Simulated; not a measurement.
C3H3F2, SMILES [CH]=CC(F)F, a single point in a Gaussian basis

Program: an electronic-structure code, Python API.

Script `energy_c3h3f2.py`:
```python
# -*- coding: utf-8 -*-
"""Electronic structure of the C3H3F2 molecule."""

import json

import dft

GEOMETRY = """
C    -1.20550    0.84490   -0.43300
C    -0.02070    0.48290   -0.38680
C     0.45980   -0.66530    0.39510
F     1.16930   -1.56190   -0.40940
F     1.44800   -0.25920    1.26660
H    -2.26530    1.24160   -0.49880
H     0.76260    1.01990   -0.95390
H    -0.25620   -1.16010    0.96440
"""


def main():
    molecule = dft.Crystal.molecule()
    for line in GEOMETRY.strip().splitlines():
        symbol, *xyz = line.split()
        molecule = molecule.atom(symbol, [float(v) for v in xyz])

    job = (
        molecule.calculation()
        .basis(gaussian="6-31G*")
        .functional(dft.LibraryFunctional("B2PLYP"))
        .spin("collinear", total=1)
    )
    rep = job.session().plan(threads=1).execute().report

    print(f"E = {rep['free_energy_ev']:.6f} eV = {rep['free_energy_ev'] / 27.211386246:.7f} Ha")
    print("converged:", rep["converged"], " doubts:", rep["published_state_doubts"] or "none")

    field = rep["mean_field"]
    print("<S^2> =", round(abs(field["state"]["spin_squared"]), 4), " all-electron relativity setting:", field["relativity"])
    print("passes:", field["passes"])
    if "symmetry" in field:
        print("occupied orbitals by irrep:", field["symmetry"]["occupied"])
    with open("c3h3f2.json", "w") as handle:
        json.dump({k: rep[k] for k in ("free_energy_ev", "reference_energy_ev", "n_occupied", "n_virtual")}, handle, indent=1)


if __name__ == "__main__":
    main()
```

Output of `python energy_c3h3f2.py`:
```text
E = -8581.884341 eV = -315.3784325 Ha
converged: True  doubts: none
<S^2> = 0.7717  all-electron relativity setting: none
passes: {'evaluations': 20, 'products': 16}
occupied orbitals by irrep: [{'A': 20}, {'A': 19}]
```

File `c3h3f2.json` afterwards:
```json
{
 "free_energy_ev": -8581.884340864657,
 "reference_energy_ev": -8575.677918425392,
 "n_occupied": [
  15,
  14
 ],
 "n_virtual": [
  61,
  62
 ]
}
```

Reading the output:
- Total energies depend on the basis set; only differences at equal settings carry meaning.
- The geometry is a force-field or estimated start, not a minimum of this method, and the basis set is short of its limit.
- For a double hybrid the total adds scaled second-order correlation to the self-consistent reference.
- It ran for 5 s on 1 thread of Arm Neoverse V1, on a shared host, peak memory 0.24 GiB.
